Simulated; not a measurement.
# Molecular dynamics of H3MgO, charge +1

The input (input.yaml):

```yaml
crystal:
  periodic: [false, false, false]
  atoms:
    - { symbol: O, position_ang: [-0.214174, -0.856941, 0.196289] }
    - { symbol: Mg, position_ang: [0.261425, 1.042421, -0.241279] }
    - { symbol: H, position_ang: [-0.504145, -1.193793, 1.043211] }
    - { symbol: H, position_ang: [-0.196146, -1.604674, -0.399833] }
    - { symbol: H, position_ang: [0.653039, 2.612977, -0.598398] }
total_charge: 1
basis:
  gaussian: { orbitals: def2-SVP }
hamiltonian:
  xc: hf
md:
  timestep: 1.0
  n_steps: 600
  ensemble: nvt_nose_hoover
  temperature: 400.0
  initial_velocities: maxwell_boltzmann
  seed: 570207
  nose_hoover: { tau: 300.0, chain_length: 5 }
scf:
  lower_state_search: "off"
```

Run as:

```bash
$ dft run input.yaml --threads 1 --pin off --max-ram 2048MiB --backend cpu --events-out ev --progress --plain --runs-dir out
```

It starts from a relaxed structure.

Output, in part (step lines, the closing report, with atoms numbered from 0):

```
md step     0: t =     0.00 fs  T =   400.0 K  F+E_penalty+E_count = -7506.91470877 eV  E_kin = 0.155112 eV  conserved = -7506.75959677 eV  (18 SCF iters)
md step     1: t =     1.00 fs  T =   375.5 K  F+E_penalty+E_count = -7506.90416202 eV  E_kin = 0.145600 eV  conserved = -7506.75856197 eV  (18 SCF iters)
md step     2: t =     2.00 fs  T =   337.1 K  F+E_penalty+E_count = -7506.88800060 eV  E_kin = 0.130725 eV  conserved = -7506.75727590 eV  (18 SCF iters)
md step     3: t =     3.00 fs  T =   322.6 K  F+E_penalty+E_count = -7506.88347347 eV  E_kin = 0.125106 eV  conserved = -7506.75836811 eV  (18 SCF iters)
md step     4: t =     4.00 fs  T =   303.9 K  F+E_penalty+E_count = -7506.87683416 eV  E_kin = 0.117863 eV  conserved = -7506.75897270 eV  (18 SCF iters)
md step     5: t =     5.00 fs  T =   262.3 K  F+E_penalty+E_count = -7506.85948649 eV  E_kin = 0.101719 eV  conserved = -7506.75777086 eV  (18 SCF iters)
md step     6: t =     6.00 fs  T =   234.2 K  F+E_penalty+E_count = -7506.84785174 eV  E_kin = 0.090822 eV  conserved = -7506.75703546 eV  (19 SCF iters)
md step     7: t =     7.00 fs  T =   243.5 K  F+E_penalty+E_count = -7506.85245099 eV  E_kin = 0.094438 eV  conserved = -7506.75802183 eV  (18 SCF iters)
[... lines left out ...]
md step   597: t =   597.00 fs  T =   433.1 K  F+E_penalty+E_count = -7506.74630626 eV  E_kin = 0.167947 eV  conserved = -7506.75728824 eV  (18 SCF iters)
md step   598: t =   598.00 fs  T =   343.2 K  F+E_penalty+E_count = -7506.70994281 eV  E_kin = 0.133093 eV  conserved = -7506.75594988 eV  (18 SCF iters)
md step   599: t =   599.00 fs  T =   269.9 K  F+E_penalty+E_count = -7506.68093135 eV  E_kin = 0.104679 eV  conserved = -7506.75548756 eV  (18 SCF iters)
md step   600: t =   600.00 fs  T =   230.3 K  F+E_penalty+E_count = -7506.66612643 eV  E_kin = 0.089314 eV  conserved = -7506.75615680 eV  (18 SCF iters)
Total energy: -7506.66612643 eV, -275.8648919454 hartree
Atom 0 at    -0.193845    -0.948303     0.199757 Å, force    -0.591716     1.210050    -0.083272 eV/Å
Atom 1 at     0.241640     1.116731    -0.208354 Å, force     0.450466    -0.574428    -0.318896 eV/Å
Atom 2 at    -1.109378    -1.068222     0.494046 Å, force     0.964349    -0.772008    -0.285571 eV/Å
Atom 3 at     0.201148    -1.761156    -0.140269 Å, force    -0.534285     0.382547     0.344518 eV/Å
Atom 4 at     1.015386     2.302227    -1.157743 Å, force    -0.288813    -0.246161     0.343221 eV/Å
Dipole moment:    -0.503932    -0.459940     0.397369 e Å
```

The steps, from the saved trajectory:

| time (fs) | T (K) | potential energy less start (eV) | conserved less start (meV/atom) |
| --- | --- | --- | --- |
| 0.0 | 400 | 0.000 | 0.00 |
| 20.0 | 156 | 0.095 | 0.06 |
| 40.0 | 201 | 0.078 | 0.10 |
| 60.0 | 147 | 0.100 | 0.17 |
| 80.0 | 278 | 0.051 | 0.21 |
| 100.0 | 163 | 0.097 | 0.19 |
| 120.0 | 206 | 0.083 | 0.23 |
| 140.0 | 257 | 0.065 | 0.18 |
| 160.0 | 268 | 0.065 | 0.28 |
| 180.0 | 246 | 0.076 | 0.31 |
| 200.0 | 66 | 0.151 | 0.41 |
| 220.0 | 267 | 0.077 | 0.28 |
| 240.0 | 256 | 0.086 | 0.21 |
| 260.0 | 391 | 0.038 | 0.08 |
| 280.0 | 149 | 0.140 | 0.15 |
| 300.0 | 286 | 0.095 | 0.15 |
| 320.0 | 289 | 0.100 | 0.31 |
| 340.0 | 338 | 0.092 | 0.39 |
| 360.0 | 186 | 0.160 | 0.46 |
| 380.0 | 229 | 0.155 | 0.48 |
| 400.0 | 477 | 0.066 | 0.39 |
| 420.0 | 363 | 0.124 | 0.52 |
| 440.0 | 352 | 0.139 | 0.46 |
| 460.0 | 161 | 0.224 | 0.61 |
| 480.0 | 578 | 0.069 | 0.37 |
| 500.0 | 375 | 0.158 | 0.38 |
| 520.0 | 366 | 0.170 | 0.21 |
| 540.0 | 335 | 0.188 | 0.18 |
| 560.0 | 759 | 0.030 | 0.17 |
| 580.0 | 453 | 0.156 | 0.42 |
| 600.0 | 230 | 0.249 | 0.69 |

The run went to its last step. The conserved energy stayed within 1.1 meV per atom of its start (net change 0.69 meV per atom), so the integration is sound. The mean temperature of the second half is 11 % below the set value. A run of 0.6 ps of so small a system gives no equilibrium averages. Limits of this set-up: the dipole of an ion depends on the origin.

The same pairs are bonded in the first frame and the last. Pairs count as bonded within 1.25 times the sum of covalent radii (0.12 Å more for H–H).

Last frame:

```xyz
5
Properties=species:S:1:pos:R:3
O -0.194 -0.948 0.200
Mg 0.242 1.117 -0.208
H -1.109 -1.068 0.494
H 0.201 -1.761 -0.140
H 1.015 2.302 -1.158
```

The run took 96 s on 1 thread of Arm Neoverse V2 (shared host), peak memory 0.2 GiB.
